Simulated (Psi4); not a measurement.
# C2H5NO (Acetaldoxime) at B2PLYP/def2-SVP (density fitting for correlation)

What is the energy change on altering one bond length of C2H5NO (Acetaldoxime) at B2PLYP/def2-SVP (density fitting for correlation)? 

The results are computed with Psi4 1.11.

**1. The structure to begin with**

C2H5NO: 9 atoms, total charge 0, spin state singlet. SMILES: `C/C=N/O`. The shape is that of a PBE0-D4/def2-TZVP optimisation. This is one conformer, not always the lowest.

Bond lengths: C1–C2 1.484 Å, C2–N3 1.265 Å, N3–O4 1.386 Å, C1–H5 1.094 Å, C1–H6 1.090 Å, C1–H7 1.094 Å, C2–H8 1.092 Å, O4–H9 0.961 Å. Some angles: C1–C2–N3 120.1°, C2–N3–O4 111.8°, C1–C2–H8 119.8°, N3–C2–H8 120.1°, C2–C1–H5 110.7°, C2–C1–H6 110.4°, C2–C1–H7 110.7°, N3–O4–H9 102.9°, H5–C1–H6 109.0°, H5–C1–H7 107.0°.

**2. A single-point energy at B2PLYP/def2-SVP (density fitting for correlation)**

The input, calc.dat:

```
memory 2.2 GB

molecule molecule1 {
  0 1
  C     -0.999280     0.587920     0.688160
  C     -0.158930    -0.219510    -0.230580
  N      1.101880    -0.122630    -0.187900
  O      1.712900    -0.949740    -1.116540
  H     -1.619700    -0.060530     1.313900
  H     -0.373670     1.207730     1.329990
  H     -1.679180     1.232480     0.123170
  H     -0.631750    -0.898110    -0.944170
  H      2.647720    -0.777630    -0.976020
  units angstrom
  symmetry c1
  no_reorient
  no_com
}

set {
  puream true
  e_convergence 1e-09
  d_convergence 1e-08
  scf_type pk
  dft_radial_points 99
  dft_spherical_points 590
  num_frozen_docc 4
}

e = energy("b2plyp/def2-SVP")
print_variables()
```

The run is started by

```sh
$ psi4 calc.dat calc.out -n 1
```

calc.out:

```text
[...]
  Running in c1 symmetry.
[...]
  Nuclear repulsion =  118.021263467320495
[...]
  Multiplicity = 1
[...]
  Nalpha       = 16
  Nbeta        = 16
[...]
    Number of basis functions: 81
[...]
   @RKS iter   1:  -208.41589071934294   -4.91041e-01   6.36963e-03 ADIIS/DIIS
[...]
   @RKS iter  12:  -208.55437493700802   -4.54747e-13   2.30473e-09 DIIS
[...]
    Orbital Energies [Eh]
    ---------------------
    Doubly Occupied:
       1A    -19.757224     2A    -14.888774     3A    -10.659499
       4A    -10.629164     5A     -1.211935     6A     -0.979790
       7A     -0.825265     8A     -0.646908     9A     -0.613411
      10A     -0.537834    11A     -0.506288    12A     -0.473663
      13A     -0.464187    14A     -0.451154    15A     -0.342153
      16A     -0.309224
[...]
  @RKS Final Energy:  -208.55437493700802
   => Energetics <=
    Nuclear Repulsion Energy =            118.0212634673204946
    One-Electron Energy =                -516.8609394949985472
    Two-Electron Energy =                 203.7676387096815063
    DFT Exchange-Correlation Energy =     -13.4823376190114921
    Empirical Dispersion Energy =           0.0000000000000000
    VV10 Nonlocal Energy =                  0.0000000000000000
    Total Energy =                       -208.5543749370080207
[...]
 Multipole Moments:
 ------------------------------------------------------------------------------------
     Multipole            Electronic (a.u.)      Nuclear  (a.u.)        Total (a.u.)
 ------------------------------------------------------------------------------------
 L = 1.  Multiply by 2.5417464519 to convert [e a0] to [Debye]
 Dipole X            :        -24.4372499           24.2083743           -0.2288755
 Dipole Y            :         10.5558872          -10.4727299            0.0831573
 Dipole Z            :         12.6783273          -12.5766376            0.1016897
 Magnitude           :                                                    0.2638938
[...]
```

It took 9.9 s on 1 thread of Intel Xeon 6975P-C (Granite Rapids), shared host; peak memory 1.3 GiB.

**3. The distorted shape**

The input, input.in:

```
memory 2200 MB

molecule {
  C     -1.312093     0.278007     0.367237
  C     -0.471743    -0.529423    -0.551503
  N      0.789067    -0.432543    -0.508823
  O      1.400087    -1.259653    -1.437463
  H     -1.932513    -0.370443     0.992977
  H     -0.373670     1.207730     1.329990
  H     -1.991993     0.922567    -0.197753
  H     -0.944563    -1.208023    -1.265093
  H      2.334907    -1.087543    -1.296943
  symmetry c1
  no_reorient
  no_com
}

set basis def2-SVP
set puream true
set e_convergence 1e-09
set d_convergence 1e-08
set scf_type pk
set dft_radial_points 99
set dft_spherical_points 590
set num_frozen_docc 4

e = energy("b2plyp")
```

The run is started by

```sh
$ psi4 -n 1 input.in input.out
```

input.out:

```text
[...]
  Running in c1 symmetry.
[...]
  Nuclear repulsion =  116.460086521186639
[...]
  Multiplicity = 1
[...]
  Nalpha       = 16
  Nbeta        = 16
[...]
    Number of basis functions: 81
[...]
   @RKS iter   1:  -208.31549816323343   -5.92700e-01   6.46869e-03 ADIIS/DIIS
[...]
   @RKS iter  12:  -208.47433396630686   -1.50635e-12   5.31396e-09 DIIS
[...]
    Orbital Energies [Eh]
    ---------------------
    Doubly Occupied:
       1A    -19.759634     2A    -14.892403     3A    -10.671038
       4A    -10.665327     5A     -1.214720     6A     -0.981687
       7A     -0.815978     8A     -0.641237     9A     -0.615292
      10A     -0.533895    11A     -0.512106    12A     -0.478924
      13A     -0.468938    14A     -0.370077    15A     -0.345003
      16A     -0.312413
[...]
  @RKS Final Energy:  -208.47433396630686
   => Energetics <=
    Nuclear Repulsion Energy =            116.4600865211866392
    One-Electron Energy =                -513.6592692573731256
    Two-Electron Energy =                 202.1419996752749739
    DFT Exchange-Correlation Energy =     -13.4171509053953688
    Empirical Dispersion Energy =           0.0000000000000000
    VV10 Nonlocal Energy =                  0.0000000000000000
    Total Energy =                       -208.4743339663068582
[...]
 Multipole Moments:
 ------------------------------------------------------------------------------------
     Multipole            Electronic (a.u.)      Nuclear  (a.u.)        Total (a.u.)
 ------------------------------------------------------------------------------------
 L = 1.  Multiply by 2.5417464519 to convert [e a0] to [Debye]
 Dipole X            :         -6.1527254            5.8833165           -0.2694090
 Dipole Y            :         28.5916200          -28.6279014           -0.0362814
 Dipole Z            :         31.3508154          -31.3767915           -0.0259761
 Magnitude           :                                                    0.2730793
[...]
```

It took 12 s on 1 thread of Intel Xeon 6975P-C (Granite Rapids), shared host; peak memory 1.3 GiB.

**4. What came out**

Level: B2PLYP/def2-SVP (density fitting for correlation), 4 core orbitals frozen.

```
                                                         quantity          value
                                        first shape: total energy  -208.76204 Eh
                   first shape: HOMO energy (SCF part's orbitals)       -8.41 eV
                   first shape: LUMO energy (SCF part's orbitals)        2.01 eV
                 first shape: HOMO–LUMO gap (SCF part's orbitals)       10.42 eV
                                    distorted shape: total energy  -208.68594 Eh
               distorted shape: HOMO energy (SCF part's orbitals)       -8.50 eV
               distorted shape: LUMO energy (SCF part's orbitals)        1.32 eV
             distorted shape: HOMO–LUMO gap (SCF part's orbitals)        9.82 eV
energy change with the C1–H6 bond stretched from 1.090 to 1.635 Å       2.071 eV
```

**Reading.** With the C1–H6 bond stretched from 1.090 to 1.635 Å the energy rises by 2.07 eV (200 kJ/mol). The first shape isn't relaxed at this level, so the change isn't measured from a minimum.
